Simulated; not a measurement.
Job for the program: R-CCSD(T)/aug-cc-pV(Q+d)Z on Cl2H2 (a complex). Files ending in .json are basis or fitting sets from the Basis Set Exchange.

Input:
```yaml
crystal:
  periodic: [false, false, false]
  atoms:
    - {symbol: Cl, position_ang: [0.16152269, 0.47010764, 0.07032463]}
    - {symbol: H, position_ang: [-0.60971618, -0.44580183, -0.39279105]}
    - {symbol: Cl, position_ang: [-0.69197920, -0.98477212, 3.41715557]}
    - {symbol: H, position_ang: [-0.27243692, -0.33935823, 2.38423609]}
basis:
  gaussian:
    orbitals: aug-cc-pV_Q+d_Z.json
magnetization: {spin_polarized: false}
correlation: {method: ccsd_t, electrons: outside_noble_gas}
scf: {lower_state_search: off}
```

The head of its log:

```
WARN dft: RAYON_NUM_THREADS=1 ignored (pool sized by the plan → 1); use --threads N
Functional definition: HF
these checks for a lower state are left out or cut short: stability, starts, cluster_reference, orbital_swaps, neighbouring_geometries, increment
integrals: 1.99 GiB planned
1611 factors; integrals over basis functions are off by at most 1.1e-3 eV
mean field: 0.94 GiB planned
mean field evaluation 1: about -25039.7784 eV, gradient 1.4e1 eV
mean field evaluation 2: about -25039.7920 eV, gradient 1.4e1 eV
mean field evaluation 4: about -25040.5471 eV, gradient 1.7e0 eV
mean field evaluation 8: about -25040.5654 eV, gradient 9.7e-2 eV
mean field -25040.56549062 eV, -920.2238086754 hartree, gradient 9.5e-7 eV, S^2 0.000000; 0 other end points of the search recorded, 0 dependent functions left out
10 core orbitals not correlated
reference -25040.56549062 eV, -920.2238086754 hartree; 8, 8 occupied and 252, 252 virtual orbitals, 1611 factors
```

Problem. What total energy does the run end on?

Solution. -920.7348 hartree (reference determinant -920.2238, T1 diagnostic 0.006).
